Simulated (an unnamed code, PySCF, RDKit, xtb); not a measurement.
# Solving CS2OF, step by step

Given the formula CS2OF (odd number of electrons) and nothing else, which arrangement of the atoms is the most stable in the gas at 298.15 K, and what are its properties?

The funnel: GFN2-xTB relaxations, single points with a density functional, relaxations at BLYP-D3(BJ)/def2-SVP, harmonic vibrations, and a last energy at a higher level. All values are calculated.

3 further runs of the same task are left out: 1 that didn't finish, 2 set aside as unsound or not needed.

**1. Possible bonding patterns**

All bonding patterns within simple valence rules are listed by program: one Lewis structure each, at most two rings and one unusual centre or charged pair. O–O, O–halogen and N–halogen bonds and N–N–N chains are not drawn. That gives 43 candidates, of which 1 could not be built in three dimensions.

c038 O=[S@](F)[C]=S; c053 [O]C1(F)SS1; c099 FS[C]1OS1; c120 O=[S@]1(F)=[C]S1; c162 [O]SC(F)=S; c165 [O]SS#CF; c168 FC(=S)O[S]; c185 O=C(F)S[S]; c193 O=S=[C]SF; c209 [C]#S(F)=S=O; c225 F[S@]12O[C]1S2; c236 [C]#S[S@](=O)F; c242 F[C]1OSS1; c249 F[S@@]1=C([S])O1; c254 O=C([S])SF; c259 [C]#SOSF; c260 F/[C]=[S@@]1\OS1; c270 FSO[C]=S; c318 [C]#S1=[S@](F)O1; c366 F[S@@]1=[C]SO1; c429 F[S@@]1=C2O[S]21; c453 F[C]OS[S]; c464 O=[C]SSF; c474 F[C@]12O[S]1S2; c478 O=C1S[S]1F; c509 [C]#[S@]1(F)OS1; c590 F/[C]=[S@@]1/OS1; c652 FS[S@@]1=[C]O1; c672 O=[S@@]1S[C]1F; c699 [C]#S(=O)SF; c708 F[C]1SOS1; c721 O=[S@@]1[C]=[S@@]1F; c733 F[S@@]1=[C]OS1; c790 O=C=[S@](F)[S]; c820 FS#CO[S]; c849 F[S@@]12[C]=[S@@]1O2; c894 F[C@]1([S])OS1; c895 FC1=[S@@]2O[S]12; c910 O=[S@]1[C]=[S@@]1F; c913 FC#SO[S]; and 2 more.

Candidates are built by distance geometry, with a force field where one applies, in up to four conformers (letters a to d). 6 starts with atoms placed at random are added, to find patterns that the rules miss.

**2. Search with GFN2-xTB**

All 53 starts are relaxed the same way. One of them, c215 (atoms placed at random), in full:

The input, start.xyz:

```xyz
5
c215
C      0.011610     0.290700     0.606860
F     -1.115790    -0.866070     0.898430
O     -0.089460    -0.626080     1.623130
S     -1.534130    -0.193410    -0.279570
S      0.603950    -1.510680    -0.231670
```

Command:

```
$ xtb start.xyz --gfn 2 --opt --uhf 1
```

What it wrote (excerpt; [...] marks lines left out):

```text
* xtb version 6.7.1
[...]
          :  # basis functions                  32          :
[...]
          :  # electrons                        29          :
[...]
          :  Hamiltonian                  GFN2-xTB          :
[...]
          :  net charge                          0          :
          :  unpaired electrons                  1          :
[...]
   *** convergence criteria satisfied after 17 iterations ***
[...]
   *** GEOMETRY OPTIMIZATION CONVERGED AFTER 56 ITERATIONS ***
[...]
   *** convergence criteria satisfied after 3 iterations ***
[...]
         ::                     SUMMARY                     ::
         :::::::::::::::::::::::::::::::::::::::::::::::::::::
         :: total energy             -17.379958920906 Eh    ::
         :: gradient norm              0.000736086002 Eh/a0 ::
         :: HOMO-LUMO gap              2.806338285605 eV    ::
         ::.................................................::
         :: SCC energy               -17.454226375976 Eh    ::
         :: -> isotropic ES            0.035416827412 Eh    ::
         :: -> anisotropic ES          0.003028989221 Eh    ::
         :: -> anisotropic XC         -0.000809252755 Eh    ::
         :: -> dispersion             -0.003875948832 Eh    ::
         :: repulsion energy           0.074267455070 Eh    ::
         :: add. restraining           0.000000000000 Eh    ::
         :: total charge               0.000000000001 e     ::
         :::::::::::::::::::::::::::::::::::::::::::::::::::::
[...]
        15        1.0000           -0.4125470             -11.2260 (HOMO)
        16                         -0.3094160              -8.4196 (LUMO)
[...]
     #   Z          covCN         q      C6AA      α(0)
     1   6 C        2.802     0.260    22.622     7.792
     2   9 F        0.782    -0.251    11.777     4.054
     3   8 O        0.863    -0.265    19.161     5.869
     4  16 S        2.696     0.315   128.874    19.107
     5  16 S        1.918    -0.059   143.487    20.161
[...]
     #   Z sym  total        # sym  WBO       # sym  WBO       # sym  WBO
 ---------------------------------------------------------------------------
     1   6 C    3.954 --     3 O    1.885     5 S    1.106     4 S    0.937
     2   9 F    1.154 --     4 S    0.988     5 S    0.133
     3   8 O    2.285 --     1 C    1.885     5 S    0.221     4 S    0.171
     4  16 S    2.942 --     2 F    0.988     1 C    0.937     5 S    0.846
                             3 O    0.171
     5  16 S    2.307 --     1 C    1.106     4 S    0.846     3 O    0.221
                             2 F    0.133
 ---------------------------------------------------------------------------
[...]
molecular dipole:
                 x           y           z       tot (Debye)
 q only:        0.034      -0.157      -0.966
   full:       -0.086      -0.060      -0.716       1.838
molecular quadrupole (traceless):
[...]
          | TOTAL ENERGY              -17.379958920906 Eh   |
          | GRADIENT NORM               0.000736086002 Eh/α |
          | HOMO-LUMO GAP               2.806338285605 eV   |
           -------------------------------------------------
[...]
```

Hardware: 1 thread of AMD EPYC (Zen 3), shared host.

**3. What the search left**

53 of the 53 relaxations converged; 15 ended on a minimum already found. 38 distinct structures remain, the lowest 22 here:

| label | start | SMILES after | spin | energy (kcal/mol) | note |
| --- | --- | --- | --- | --- | --- |
| c185b | drawn | O=C(F)S[S] | doublet | 0.0 |  |
| c185a | drawn | O=C(F)S[S] | doublet | 1.4 |  |
| c053a | drawn | [O][C]1([F])[S][S]1 ‡ | doublet | 11.7 |  |
| c254a | drawn and random | O=C1S[S]1F | doublet | 19.4 | bonds changed |
| c003 | random | [F][S].[O][C][S] ‡ | doublet | 21.8 | fell apart |
| c270a | drawn | [F][S].[O][C][S] ‡ | doublet | 22.3 | fell apart |
| c652a | drawn | [F][S].[O][C][S] ‡ | doublet | 22.5 | fell apart |
| c699a | drawn | [F][S].[O][C][S] ‡ | doublet | 22.6 | fell apart |
| c464a | drawn | [F][S].[O][C][S] ‡ | doublet | 22.6 | fell apart |
| c353 | random | [F][S].[O][C][S] ‡ | doublet | 22.6 | fell apart |
| c478a | drawn | O=C([S])SF | doublet | 24.0 | bonds changed |
| c168b | drawn | FC(=S)O[S] | doublet | 27.9 |  |
| c254b | drawn | O=C([S])SF | doublet | 28.6 |  |
| c168a | drawn | FC(=S)O[S] | doublet | 29.7 |  |
| c453a | drawn | [F][C][O][S][S] ‡ | doublet | 37.1 |  |
| c162b | drawn | [O]SC(F)=S | doublet | 37.9 |  |
| c591 | random and drawn | [O]SC(F)=S | doublet | 38.2 |  |
| c894a | drawn | F[C@]1([S])OS1 | doublet | 40.8 |  |
| c120a | drawn | O=[S@](F)[C]=S | doublet | 48.3 | bonds changed |
| c958a | drawn | O=[S@@]1S[C]1F | doublet | 50.4 | bonds changed |
| c895a | drawn | [O]SC(F)=S | doublet | 50.6 | bonds changed |
| c366a | drawn | O=[S@](F)[C]=S | doublet | 51.0 | bonds changed |

‡ marks the bonded skeleton alone, with all bonds drawn single: no Lewis structure was assigned that passes a check against the bond lengths.

GFN2-xTB has no spin polarisation, so it can't rank spin states and is rough for open shells.

**4. Single points on the low minima**

A choice of the minima (the low ones first, few conformers of a pattern, up to a cap) and the lowest that fell apart get a single point at r2SCAN-D4/def2-SVP on the tight-binding geometry, and one at HF/STO-3G for comparison. The first, c185b:

The input, input.yaml:

```yaml
crystal:
  periodic: [false, false, false]
  atoms:
    - {symbol: C, position_ang: [-3.488764, 1.468551, 0.793255]}
    - {symbol: F, position_ang: [-3.665302, 0.144076, 0.741377]}
    - {symbol: O, position_ang: [-3.266329, 2.136612, -0.145061]}
    - {symbol: S, position_ang: [-3.651308, 2.004837, 2.508175]}
    - {symbol: S, position_ang: [-3.373000, 3.928784, 2.429787]}
basis:
  gaussian:
    orbitals: def2-SVP
magnetization:
  spin_polarized: true
  initial_magnetization: 1
hamiltonian:
  xc: {name: r2SCAN}
  dispersion: d4
scf:
  lower_state_search: "off"
```

Command:

```
$ dft run input.yaml --threads 1 --pin off --max-ram 2610MiB --events-out events.jsonl --progress --plain --runs-dir runs
```

What it wrote (excerpt; [...] marks lines left out):

```text
Warning: RAYON_NUM_THREADS=1 ignored (pool sized by the plan → 1); use --threads N
Functional definition: r2SCAN
  name "r2SCAN"
[...]
859 factors; their error is unknown
[...]
mean field -27455.66637426 eV, -1008.9771291351 hartree, gradient 5.5e-6 eV, S^2 0.753274; 0 other end points of the search recorded, 0 dependent functions left out
reference -27455.66637940 eV, -1008.9771293239 hartree; 28, 27 occupied and 50, 51 virtual orbitals, 859 factors
Total energy: -27455.69904321 eV, -1008.9783296969 hartree
Checks for a lower state left out: stability, starts, cluster_reference, orbital_swaps, neighbouring_geometries, increment
```

It took 9 s on 1 thread of AMD EPYC (Zen 3), shared host.

Relative energies in kcal/mol, each column from its lowest structure that stays in one piece:

| label | SMILES | spin | GFN2-xTB | HF/STO-3G | r2SCAN-D4/def2-SVP |
| --- | --- | --- | --- | --- | --- |
| c185b | O=C(F)S[S] | doublet | 0.0 | 0.0 | 0.0 |
| c185a | O=C(F)S[S] | doublet | 1.4 | 1.2 | 0.5 |
| c053a | [O][C]1([F])[S][S]1 ‡ | doublet | 11.7 | 43.4 | 29.6 |
| c003 | [F][S].[O][C][S] ‡ | doublet | 21.8 | 39.2 | 32.0 |
| c254a | O=C1S[S]1F | doublet | 19.4 | 63.1 | 36.6 |
| c478a | O=C([S])SF | doublet | 24.0 | 48.8 | 38.7 |

‡ marks the bonded skeleton alone, with all bonds drawn single: no Lewis structure was assigned that passes a check against the bond lengths.

**5. Third filter: density-functional geometries**

3 candidates are relaxed at BLYP-D3(BJ)/def2-SVP (chosen among the lowest in one piece). The first, c185b:

input.yaml: that of step 4 with these lines changed.

```diff
@@ -15,5 +15,5 @@
 hamiltonian:
-  xc: {name: r2SCAN}
-  dispersion: d4
-scf:
-  lower_state_search: "off"
+  xc: {name: BLYP}
+  dispersion: d3bj
+relax:
+  f_tol: 0.003
```

Command:

```
$ dft run input.yaml --threads 1 --pin off --max-ram 2610MiB --events-out events.jsonl --progress --plain --runs-dir runs
```

What it wrote (excerpt; [...] marks lines left out):

```text
Warning: RAYON_NUM_THREADS=1 ignored (pool sized by the plan → 1); use --threads N
[...]
Functional definition: BLYP
  name "BLYP"
[...]
859 factors; their error is unknown
[...]
mean field -27459.08364695 eV, -1009.1027115901 hartree, gradient 5.5e-5 eV, S^2 0.751431; 3 other end points of the search recorded, 0 dependent functions left out
[...]
reference -27459.08385510 eV, -1009.1027192394 hartree; 28, 27 occupied and 50, 51 virtual orbitals, 859 factors
relax step   1: F+E_penalty+E_count = -27459.38212676 eV  Δ(F+E_penalty+E_count) = +0.000e0 eV  max|allowed force component| = 1.565e0 eV/Å  Δτ_max = 0.0000 Å  (60 SCF iters, accepted)
[...]
relax step   7: F+E_penalty+E_count = -27459.47695749 eV  Δ(F+E_penalty+E_count) = -1.245e-5 eV  max|allowed force component| = 1.630e-2 eV/Å  Δτ_max = 0.0055 Å  (33 SCF iters, accepted)
[...]
relax step   8: F+E_penalty+E_count = -27459.47696911 eV  Δ(F+E_penalty+E_count) = -1.161e-5 eV  max|allowed force component| = 3.904e-4 eV/Å  Δτ_max = 0.0009 Å  (24 SCF iters, accepted)
859 factors; their error is unknown
[...]
mean field -27459.18449638 eV, -1009.1064177381 hartree, gradient 6.8e-5 eV, S^2 0.751472; 2 other end points of the search recorded, 0 dependent functions left out
[...]
reference -27459.18470574 eV, -1009.1064254320 hartree; 28, 27 occupied and 50, 51 virtual orbitals, 859 factors
Total energy: -27459.47717847 eV, -1009.1171736066 hartree
Atom 0 at    -3.485084     1.463170     0.762900 Å, force    -0.000015    -0.000231     0.000108 eV/Å
Atom 1 at    -3.670295     0.115529     0.747830 Å, force     0.000082     0.000024    -0.000183 eV/Å
Atom 2 at    -3.260262     2.120417    -0.201349 Å, force    -0.000043     0.000117    -0.000019 eV/Å
Atom 3 at    -3.655662     2.001390     2.535720 Å, force    -0.000057     0.000390     0.000205 eV/Å
Atom 4 at    -3.373399     3.982355     2.482432 Å, force     0.000033    -0.000301    -0.000111 eV/Å
Dipole moment:    -0.047871    -0.101546     0.244009 e Å
```

Wall time 74 s (1 thread of AMD EPYC (Zen 3), shared host).

Energy change by step (eV): 0.0000, -0.0817, -0.0921, -0.0898, -0.0947, -0.0948, -0.0948, -0.0948.

After the run. Bond lengths: C1–F2 1.360 Å, C1–O3 1.188 Å, C1–S4 1.861 Å, S4–S5 2.002 Å. Angles: F2–C1–O3 124.4°, F2–C1–S4 106.5°, O3–C1–S4 129.1°, C1–S4–S5 104.4°.

**6. Ranking at BLYP-D3(BJ)/def2-SVP**

| label | spin | r2SCAN-D4/def2-SVP (kcal/mol) | BLYP-D3(BJ)/def2-SVP, relaxed (kcal/mol) | time | note |
| --- | --- | --- | --- | --- | --- |
| c185b | doublet | 0.0 | 0.0 | 74 s |  |
| c053a | doublet | 29.6 | 0.5 | 3.5 min | same minimum as c185a |
| c185a | doublet | 0.5 | 0.5 | 59 s |  |

c185b: Bond lengths: C1–F2 1.360 Å, C1–O3 1.188 Å, C1–S4 1.861 Å, S4–S5 2.002 Å. Angles: F2–C1–O3 124.4°, F2–C1–S4 106.5°, O3–C1–S4 129.1°, C1–S4–S5 104.4°.

c053a: Bond lengths: C1–F2 1.347 Å, C1–O3 1.195 Å, C1–S4 1.853 Å, S4–S5 2.005 Å. Angles: F2–C1–O3 124.3°, F2–C1–S4 113.5°, O3–C1–S4 122.2°, C1–S4–S5 108.5°.

c185a: Bond lengths: C1–F2 1.347 Å, C1–O3 1.195 Å, C1–S4 1.853 Å, S4–S5 2.005 Å. Angles: F2–C1–O3 124.3°, F2–C1–S4 113.5°, O3–C1–S4 122.1°, C1–S4–S5 108.5°.

**7. Harmonic analysis of the finalists**

The lowest few in one piece go on as finalists. Harmonic vibrations at BLYP-D3(BJ)/def2-SVP test each finalist and give the zero-point energy and the thermal terms. The first, c185b:

The input, input.yaml:

```yaml
crystal:
  periodic: [false, false, false]
  atoms:
    - {symbol: C, position_ang: [-3.485084, 1.463170, 0.762900]}
    - {symbol: F, position_ang: [-3.670295, 0.115529, 0.747830]}
    - {symbol: O, position_ang: [-3.260262, 2.120417, -0.201349]}
    - {symbol: S, position_ang: [-3.655662, 2.001390, 2.535720]}
    - {symbol: S, position_ang: [-3.373399, 3.982355, 2.482432]}
basis:
  gaussian:
    orbitals: def2-SVP
magnetization:
  spin_polarized: true
  initial_magnetization: 1
hamiltonian:
  xc: {name: BLYP}
  dispersion: d3bj
scf:
  lower_state_search: off
phonons: {}
```

Command:

```
$ dft run input.yaml --threads 1 --pin off --max-ram 2610MiB --events-out events.jsonl --progress --plain --runs-dir runs
```

What it wrote (excerpt; [...] marks lines left out):

```text
Warning: RAYON_NUM_THREADS=1 ignored (pool sized by the plan → 1); use --threads N
[... 2 set-up lines as earlier in the session ...]
[...]
859 factors; their error is unknown
[...]
mean field -27459.18450146 eV, -1009.1064179248 hartree, gradient 1.0e-6 eV, S^2 0.751472; 0 other end points of the search recorded, 0 dependent functions left out
[...]
reference -27459.18471077 eV, -1009.1064256170 hartree; 28, 27 occupied and 50, 51 virtual orbitals, 859 factors
[...]
859 factors; their error is unknown
mean field -27459.18445618 eV, -1009.1064162608 hartree, gradient 9.0e-7 eV, S^2 0.751472; 0 other end points of the search recorded, 0 dependent functions left out
[...]
reference -27459.18466549 eV, -1009.1064239530 hartree; 28, 27 occupied and 50, 51 virtual orbitals, 859 factors
[...]
859 factors; their error is unknown
[...]
reference -27459.18463434 eV, -1009.1064228083 hartree; 28, 27 occupied and 50, 51 virtual orbitals, 859 factors
Total energy: -27459.47718348 eV, -1009.1171737908 hartree
Atom 0 at    -3.485084     1.463170     0.762900 Å, force     0.000015    -0.000193     0.000050 eV/Å
Atom 1 at    -3.670295     0.115529     0.747830 Å, force     0.000081     0.000014    -0.000163 eV/Å
Atom 2 at    -3.260262     2.120417    -0.201349 Å, force    -0.000062     0.000082     0.000025 eV/Å
Atom 3 at    -3.655662     2.001390     2.535720 Å, force    -0.000074     0.000413     0.000175 eV/Å
Atom 4 at    -3.373399     3.982355     2.482432 Å, force     0.000040    -0.000315    -0.000087 eV/Å
Dipole moment:    -0.047870    -0.101546     0.244009 e Å
Vibrations: 86.14 165.52 320.97 437.95 551.53 559.23 684.01 1020.26 1860.77 cm⁻¹, zero-point energy 0.352511 eV
Checks for a lower state left out: stability, starts, cluster_reference, orbital_swaps, neighbouring_geometries, increment
```

It took 2.3 min on 1 thread of AMD EPYC (Zen 3), shared host.

**8. Thermal terms of the finalists**

At 298.15 K and 1 atm, ideal gas, rigid rotor and harmonic oscillator:

| label | SMILES | spin | point group | lowest mode (cm⁻¹) | zero-point (kcal/mol) | G − E (kcal/mol) |
| --- | --- | --- | --- | --- | --- | --- |
| c185b | O=C(F)S[S] | doublet | Cs | 86 | 8.1 | -11.2 |
| c185a | O=C(F)S[S] | doublet | Cs | 75 | 8.1 | -11.3 |

**9. Last filter: a higher level**

Each finalist gets a single point at CCSD(T)/def2-SVP + MP2/def2-TZVPP - MP2/def2-SVP.

c185b, CCSD(T)/def2-SVP:

input.yaml: that of step 7 with these lines changed.

```diff
@@ -9,12 +9,5 @@
 basis:
-  gaussian:
-    orbitals: def2-SVP
-magnetization:
-  spin_polarized: true
-  initial_magnetization: 1
-hamiltonian:
-  xc: {name: BLYP}
-  dispersion: d3bj
-scf:
-  lower_state_search: off
-phonons: {}
+  gaussian: {orbitals: def2-SVP}
+magnetization: {spin_polarized: true, initial_magnetization: 1}
+correlation: {method: ccsd_t, frozen_orbitals: {S: 5, C: 1, F: 1, O: 1}}
+scf: {omitted_lower_state_checks: [cluster_reference]}
```

Command:

```
$ dft run input.yaml --threads 1 --pin off --max-ram 2610MiB --events-out events.jsonl --progress --plain --runs-dir runs
```

What it wrote (excerpt; [...] marks lines left out):

```text
Warning: RAYON_NUM_THREADS=1 ignored (pool sized by the plan → 1); use --threads N
Functional definition: HF
  name "HF"
[...]
725 factors; integrals over basis functions are off by at most 1.0e-3 eV
[...]
mean field -27396.00836495 eV, -1006.7847377303 hartree, gradient 2.5e-6 eV, S^2 0.760644; 5 other end points of the search recorded, 0 dependent functions left out
13 core orbitals not correlated: weight in the atoms' cores, before any rotation towards them, 1.000 or more for the frozen orbitals, at most 0.000 for the correlated occupied ones
reference -27396.00836495 eV, -1006.7847377303 hartree; 15, 14 occupied and 50, 51 virtual orbitals, 725 factors
second order -19.78318695 eV of doubles, -0.00000000 eV of singles
cycle   1  -19.78559709 eV  change   -2.4e-3 eV  update   1.3e-1
[...]
cycle  11  -20.56324610 eV  change    1.5e-5 eV  update   3.0e-5
perturbative correction -0.70036649 eV, -0.0257379938 hartree
Total energy: -27417.27197754 eV, -1007.5661610802 hartree
Checks for a lower state left out: cluster_reference
```

It took 51 s on 1 thread of AMD EPYC (Zen 3), shared host; peak memory 0.41 GiB.

**10. c185b at MP2/def2-TZVPP**

input.yaml: that of step 9 with these lines changed.

```diff
@@ -9,5 +9,9 @@
 basis:
-  gaussian: {orbitals: def2-SVP}
-magnetization: {spin_polarized: true, initial_magnetization: 1}
-correlation: {method: ccsd_t, frozen_orbitals: {S: 5, C: 1, F: 1, O: 1}}
-scf: {omitted_lower_state_checks: [cluster_reference]}
+  gaussian:
+    orbitals: def2-TZVPP
+magnetization:
+  spin_polarized: true
+  initial_magnetization: 1
+correlation:
+  method: mp2
+  frozen_orbitals: {S: 5, C: 1, F: 1, O: 1}
```

Command:

```
$ dft run input.yaml --threads 1 --pin off --max-ram 2610MiB --events-out events.jsonl --progress --plain --runs-dir runs
```

What it wrote (excerpt; [...] marks lines left out):

```text
Warning: RAYON_NUM_THREADS=1 ignored (pool sized by the plan → 1); use --threads N
[... 2 set-up lines as earlier in the session ...]
[...]
1107 factors; integrals over basis functions are off by at most 1.0e-3 eV
[...]
mean field -27410.89964596 eV, -1007.3319822140 hartree, gradient 3.3e-6 eV, S^2 0.769303; 5 other end points of the search recorded, 0 dependent functions left out
13 core orbitals not correlated: weight in the atoms' cores, before any rotation towards them, 1.000 or more for the frozen orbitals, at most 0.000 for the correlated occupied ones
reference -27410.89964596 eV, -1007.3319822140 hartree; 15, 14 occupied and 149, 150 virtual orbitals, 1107 factors
second order -25.76461856 eV of doubles, -0.00000000 eV of singles
Total energy: -27436.66426452 eV, -1008.2788144822 hartree
```

It took 59 s on 1 thread of AMD EPYC (Zen 3), shared host; peak memory 0.43 GiB.

**11. c185a at CCSD(T)/def2-SVP**

The input, input.yaml:

```yaml
basis:
  gaussian: {orbitals: def2-SVP}
crystal:
  periodic: [false, false, false]
  atoms:
    - {symbol: C, position_ang: [-2.437891, 0.274746, -0.653887]}
    - {symbol: F, position_ang: [-1.526529, 0.103236, -1.630680]}
    - {symbol: O, position_ang: [-3.386913, -0.431359, -0.486916]}
    - {symbol: S, position_ang: [-2.089421, 1.732146, 0.436206]}
    - {symbol: S, position_ang: [-0.410345, 2.619742, -0.207585]}
magnetization: {spin_polarized: true, initial_magnetization: 1}
correlation: {method: ccsd_t, frozen_orbitals: {S: 5, C: 1, F: 1, O: 1}}
scf: {omitted_lower_state_checks: [cluster_reference]}
```

Command:

```
$ dft run input.yaml --threads 1 --pin off --max-ram 2610MiB --events-out events.jsonl --progress --plain --runs-dir runs
```

What it wrote (excerpt; [...] marks lines left out):

```text
Warning: RAYON_NUM_THREADS=1 ignored (pool sized by the plan → 1); use --threads N
[... 2 set-up lines as earlier in the session ...]
[...]
724 factors; integrals over basis functions are off by at most 1.1e-3 eV
[...]
mean field -27395.96907365 eV, -1006.7832938020 hartree, gradient 3.4e-6 eV, S^2 0.762143; 5 other end points of the search recorded, 0 dependent functions left out
13 core orbitals not correlated: weight in the atoms' cores, before any rotation towards them, 1.000 or more for the frozen orbitals, at most 0.000 for the correlated occupied ones
reference -27395.96907365 eV, -1006.7832938020 hartree; 15, 14 occupied and 50, 51 virtual orbitals, 724 factors
second order -19.77052664 eV of doubles, -0.00000000 eV of singles
cycle   1  -19.78035913 eV  change   -9.8e-3 eV  update   1.3e-1
[...]
cycle  11  -20.55684056 eV  change    2.0e-5 eV  update   3.5e-5
perturbative correction -0.70046982 eV, -0.0257417910 hartree
Total energy: -27417.22638403 eV, -1007.5644855497 hartree
Checks for a lower state left out: cluster_reference
```

Run time: 48 s. Hardware: 1 thread of AMD EPYC (Zen 3), shared host; peak memory 0.41 GiB.

[end of part 1 of 2]
